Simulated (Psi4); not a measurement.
C₄H₅ (SMILES C=[C]C=C), doublet, geometry from GFN2-xTB. Base run: PBE/def2-SV(P) run with Psi4.

Geometry (Å):
```xyz
9

C      0.8469     1.6662    -0.0875
C      0.0988     0.6262     0.0423
C     -0.6891    -0.4555     0.1807
C     -0.3145    -1.7472    -0.1048
H      1.4787     2.0327     0.7123
H      0.8906     2.2416    -1.0041
H     -1.6951    -0.2774     0.5471
H      0.6714    -1.9711    -0.4699
H     -0.9983    -2.5639     0.0301
```
Charge 0, spin multiplicity 2.
Orbitals are unrestricted.
All else is at Psi4's defaults (density fitting).
Base energy -154.98253 Eh.

Each row names what was changed in the base input (with any setting that the change needs).

```json
[
 {"change": "base", "ΔE vs base (eV)": "0.00", "<S^2>": "0.764", "SCF cycles": "11", "dipole (D)": "0.16"},
 {"change": "charge = 1; multiplicity = 1", "ΔE vs base (eV)": "___", "<S^2>": "0.000", "SCF cycles": "9", "dipole (D)": "-"},
 {"change": "charge = 0; multiplicity = 4", "ΔE vs base (eV)": "4.89", "<S^2>": "3.773", "SCF cycles": "10", "dipole (D)": "0.70"},
 {"change": "charge = 0; multiplicity = 6", "ΔE vs base (eV)": "___", "<S^2>": "___", "SCF cycles": "10", "dipole (D)": "___"},
 {"change": "charge = 1; multiplicity = 3", "ΔE vs base (eV)": "10.07", "<S^2>": "2.016", "SCF cycles": "12", "dipole (D)": "-"},
 {"change": "charge = 2; multiplicity = 2", "ΔE vs base (eV)": "24.29", "<S^2>": "0.753", "SCF cycles": "11", "dipole (D)": "-"},
 {"change": "charge = -1; multiplicity = 1", "ΔE vs base (eV)": "0.14", "<S^2>": "0.000", "SCF cycles": "10", "dipole (D)": "-"}
]
```

Task: Complete the blanks.

Result: 
- charge = 1; multiplicity = 1, ΔE vs base (eV): 7.49
- charge = 0; multiplicity = 6, ΔE vs base (eV): 11.10
- charge = 0; multiplicity = 6, <S^2>: 8.760
- charge = 0; multiplicity = 6, dipole (D): 0.07

Open shells are given as the SCF converged; they aren't shown to be the lowest states, and a large step between rows can be another state.

All states are at the same geometry, so the differences are vertical. Another spin state of an ion may lie lower. Anions depend strongly on diffuse functions, and one that lies above the neutral species isn't bound at this level. A row whose <S^2> is well above S(S+1) is a mixture of spin states.
